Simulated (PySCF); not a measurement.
Which level of theory gave which numbers?

Compound: C₅H₆.
SMILES: `C=CC1C=C1`

The closed-shell ground state was solved 4 times with PySCF (density fitting, gas phase), always with B3LYP, in these basis sets: 6-31G*, def2-TZVP, pcJ-0 and pcJ-1. One conformer (not necessarily the lowest) at the PBE0-D3(BJ)/def2-SVP geometry, without solvent, vibrations or thermal averaging.

| row | total energy (Eh) | HOMO (eV) | LUMO (eV) | dipole (D) |
| --- | --- | --- | --- | --- |
| P | -194.0955 | -6.66 | -0.63 | 0.93 |
| Q | -193.6992 | -6.75 | -0.38 | 0.77 |
| R | -194.0338 | -6.65 | -0.53 | 0.91 |
| S | -194.0135 | -6.31 | -0.02 | 0.93 |

Problem. Which basis belongs to which row?

Solution. P = def2-TZVP, Q = pcJ-0, R = pcJ-1, S = 6-31G*. From the lowest total energy up: def2-TZVP (191 functions) 0 eV; pcJ-1 (195 functions) +1.68 eV; 6-31G* (82 functions) +2.23 eV; pcJ-0 (83 functions) +10.78 eV.

The values belong to the conformer `[CH2:1]=[CH:2][CH:3]1[CH:4]=[CH:5]1`: C1–C2–C3–C4 -150°.

Timing: 4 timed runs behind this (inputs of 11 atoms) needed 3.6 to 15 s of wall time each, on one thread (processor not recorded). For example: B3LYP/6-31G* indirect spin-spin coupling, 3.6 s; B3LYP/def2-TZVP indirect spin-spin coupling, 15 s. The times give a sense of scale, and aren't a controlled comparison.
